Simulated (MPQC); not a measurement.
# [CHO2]− (formate(1-)): levels of theory compared

Wanted: a comparison of 6 runs (HF/STO-3G, HF/3-21G, HF/aug-cc-pVDZ, BP86/6-31G, PBE0/def2-SVP, PBE/aug-cc-pVDZ) of [CHO2]− (formate(1-)). 

The results are computed with MPQC 2.3.1.

1 further run of the same task is left out (set aside as unsound or not needed).

**1. The structure to begin with**

[CHO2]− has 4 atoms, charge -1, and is taken as a singlet. As SMILES, `O=C[O-]`. The shape is that of a GFN2-xTB optimisation.

Bond lengths: O1–C2 1.230 Å, C2–O3 1.230 Å, C2–H4 1.190 Å. Angles: O1–C2–O3 131.6°, O1–C2–H4 114.2°, O3–C2–H4 114.2°.

**2. Energy and gradient at HF/STO-3G (run 1)**

The input, run.in:

```
molecule<Molecule>: (
  symmetry = c1
  unit = angstrom
  { atoms geometry } = {
    O  [ -1.175990     0.014290     0.420220 ]
    C  [ -0.016140    -0.039450     0.015480 ]
    O  [ 0.782030    -0.972240    -0.052910 ]
    H  [ 0.410090     0.997400    -0.382790 ]
  }
)
basis<GaussianBasisSet>: (
  name = "STO-3G"
  molecule = $:molecule
  basisdir = "."
  puream = yes
)
mpqc: (
  checkpoint = no
  savestate = no
  restart = no
  do_energy = yes
  do_gradient = yes
  optimize = no
  mole<CLHF>: (
    molecule = $:molecule
    basis = $:basis
    total_charge = -1
    memory = 1000000000
    print_evals = yes
    print_npa = yes
    maxiter = 120
    value_accuracy = 1e-08
    guess_wavefunction<CLHF>: (
      molecule = $:molecule
      total_charge = -1
      memory = 1000000000
      value_accuracy = 1e-3
      basis<GaussianBasisSet>: (
        name = "MINI (Huzinaga)"
        molecule = $:molecule
      )
    )
  )
)
```

The basis set STO-3G is read from a file made from the Basis Set Exchange's data (not shown).

On the command line:

```
$ mpqc -o run.out run.in
```

Output:

```text
MPQC: Massively Parallel Quantum Chemistry
[...]
      CLSCF::init: total charge = -1
[...]
      nbasis = 16
[...]
      iter     1 energy = -186.4320683783 delta = 5.28713e-01
[...]
  LUMO is    13   A =   0.697723
  total scf energy = -185.4514629026
[...]
Value of the MolecularEnergy: -185.4514629026
  Gradient of the MolecularEnergy:
      1    0.0603018115
      2   -0.0026906783
      3   -0.0211510448
      4   -0.0237553061
      5   -0.0580272826
      6    0.0224184878
      7   -0.0415035409
      8    0.0486471234
      9    0.0034385235
     10    0.0049570355
     11    0.0120708375
     12   -0.0047059666
[...]
      symmetry = c1
[...]
```

It took 0.14 s on 1 thread of Arm Neoverse V1, shared host.

**3. Energy and gradient at HF/3-21G (run 2)**

The input, job.in:

```
% CHO2
molecule<Molecule>: (
    symmetry = c1
    unit = bohr
    { atoms geometry } = {
        O  [ -2.22229903   0.02700419   0.79410071 ]
        C  [ -0.03050018  -0.07454970   0.02925296 ]
        O  [ 1.47782252  -1.83726733  -0.09998541 ]
        H  [ 0.77495779   1.88481284  -0.72336826 ]
    }
)
basis<GaussianBasisSet>: (
    name = "3-21G"
    molecule = $:molecule
    basisdir = "."
    puream = yes
)
mpqc: (
    checkpoint = no
    savestate = no
    restart = no
    do_energy = yes
    do_gradient = yes
    optimize = no
    mole<CLHF>: (
        molecule = $:molecule
        basis = $:basis
        total_charge = -1
        memory = 1000000000
        print_evals = yes
        print_npa = yes
        maxiter = 120
        value_accuracy = 1e-08
        guess_wavefunction<CLHF>: (
            molecule = $:molecule
            total_charge = -1
            memory = 1000000000
            value_accuracy = 1e-3
            basis<GaussianBasisSet>: (
                name = "STO-3G"
                molecule = $:molecule
            )
        )
    )
)
```

The basis set 3-21G is read from a file made from the Basis Set Exchange's data (not shown).

On the command line:

```
$ mpqc job.in > job.out
```

Output:

```text
MPQC: Massively Parallel Quantum Chemistry
[...]
      CLSCF::init: total charge = -1
[...]
      nbasis = 16
[...]
      iter     1 energy = -184.9138481810 delta = 5.28786e-01
[...]
  LUMO is    13   A =   0.499000
  total scf energy = -187.1022992032
[...]
Value of the MolecularEnergy: -187.1022992032
  Gradient of the MolecularEnergy:
      1    0.0240991818
      2   -0.0019713136
      3   -0.0083016442
      4   -0.0145945316
      5   -0.0357491966
      6    0.0139315010
      7   -0.0172368841
      8    0.0188917788
      9    0.0016781473
     10    0.0077322339
     11    0.0188287314
     12   -0.0073080041
[...]
      symmetry = c1
[...]
```

It took 0.28 s on 1 thread of Arm Neoverse V1, shared host.

Runs 3 to 5 aren't shown in full; the table further down has their settings and results.

**4. Energy and gradient at PBE/aug-cc-pVDZ (run 6)**

The input, mol.in:

```
% CHO2
molecule<Molecule>: (
    symmetry = c1
    unit = bohr
    { atoms geometry } = {
        O  [ -2.22229903     0.02700419     0.79410071 ]
        C  [ -0.03050018    -0.07454970     0.02925296 ]
        O  [ 1.47782252    -1.83726733    -0.09998541 ]
        H  [ 0.77495779     1.88481284    -0.72336826 ]
    }
)
basis<GaussianBasisSet>: (
    name = "aug-cc-pVDZ"
    molecule = $:molecule
    basisdir = "."
    puream = yes
)
mpqc: (
    checkpoint = no
    savestate = no
    restart = no
    do_energy = yes
    do_gradient = yes
    optimize = no
    mole<CLKS>: (
        molecule = $:molecule
        basis = $:basis
        total_charge = -1
        memory = 1000000000
        print_evals = yes
        print_npa = yes
        maxiter = 120
        value_accuracy = 1e-08
        functional<StdDenFunctional>: ( name = "PBE" )
        integrator<RadialAngularIntegrator>: ( grid = xfine )
        guess_wavefunction<CLHF>: (
            molecule = $:molecule
            total_charge = -1
            memory = 1000000000
            value_accuracy = 1e-3
            basis<GaussianBasisSet>: (
                name = "STO-3G"
                molecule = $:molecule
            )
        )
    )
)
```

The basis set aug-cc-pVDZ is read from a file made from the Basis Set Exchange's data (not shown).

On the command line:

```
$ mpqc mol.in > mol.out
```

Output:

```text
MPQC: Massively Parallel Quantum Chemistry
[...]
      CLSCF::init: total charge = -1
[...]
      nbasis = 16
[...]
      iter     1 energy = -184.9138481810 delta = 5.28786e-01
[...]
  Integrated electron density error = 0.000277959392
  iter     1 energy = -188.5062915140 delta = 1.27316e-01
  Integrated electron density error = -0.001834886476
  iter     2 energy = -186.5310976243 delta = 1.90403e+00
[...]
  Integrated electron density error = -0.000000397028
  iter    17 energy = -189.0398856652 delta = 1.55481e-07
  Integrated electron density error = -0.000000397029
  iter    18 energy = -189.0398856652 delta = 6.53049e-07
  Integrated electron density error = -0.000000397028
  iter    19 energy = -189.0398856652 delta = 1.84812e-07
[...]
  LUMO is    13   A =   0.123457
  total scf energy = -189.0398856652
[...]
  Integrated electron density error = -0.000000401321
  Total Gradient:
[...]
Value of the MolecularEnergy: -189.0398856652
  Gradient of the MolecularEnergy:
      1    0.0474090725
      2   -0.0023716670
      3   -0.0165699430
      4   -0.0169120350
      5   -0.0413348024
      6    0.0159849778
      7   -0.0328052874
      8    0.0380787358
      9    0.0028010408
     10    0.0023082500
     11    0.0056277335
     12   -0.0022160756
[...]
        symmetry = c1
[...]
```

It took 58 s on 1 thread of Arm Neoverse V1, shared host; peak memory 0.53 GiB.

**5. All runs side by side**

```csv
run,level,starting guess,integration grid,energy (Eh),HOMO energy (eV),LUMO energy (eV),HOMO–LUMO gap (eV),wall time
1,HF/STO-3G,MINI (Huzinaga),–,-185.451463,2.13,18.99,16.85,0.14 s
2,HF/3-21G,STO-3G,–,-187.102299,-3.53,13.58,17.11,0.28 s
3,HF/aug-cc-pVDZ,STO-3G,–,-188.228891,-4.91,4.44,9.35,14 s
4,BP86/6-31G,huckel STO-3G,xfine,-189.122731,1.41,7.23,5.82,6 s
5,PBE0/def2-SVP,STO-3G,xfine,-188.836366,-0.14,8.58,8.72,13 s
6,PBE/aug-cc-pVDZ,STO-3G,xfine,-189.039886,0.31,3.36,3.05,58 s
```

**6. Outcome**

| quantity | value |
| --- | --- |
| run 6: total energy | -189.03989 Eh |
| run 6: HOMO energy | 0.31 eV |
| run 6: LUMO energy | 3.36 eV |
| run 6: HOMO–LUMO gap (to an unbound level, set by the basis) | 3.05 eV |
| run 6: largest force on an atom | 2.589 eV/Å |

The HOMO–LUMO gap runs from 3.05 eV (PBE/aug-cc-pVDZ) to 17.11 eV (HF/3-21G). The two ends differ in method and basis. The empty levels of an anion lie above zero and hang on the basis. Totals of different functionals can't be ranked against each other. In runs 1, 4, 6 the HOMO lies above zero, so the outermost electron may be held by the basis alone. In run 1 the basis is minimal, so the values are rough. All runs together took 91 s, the longest 58 s.
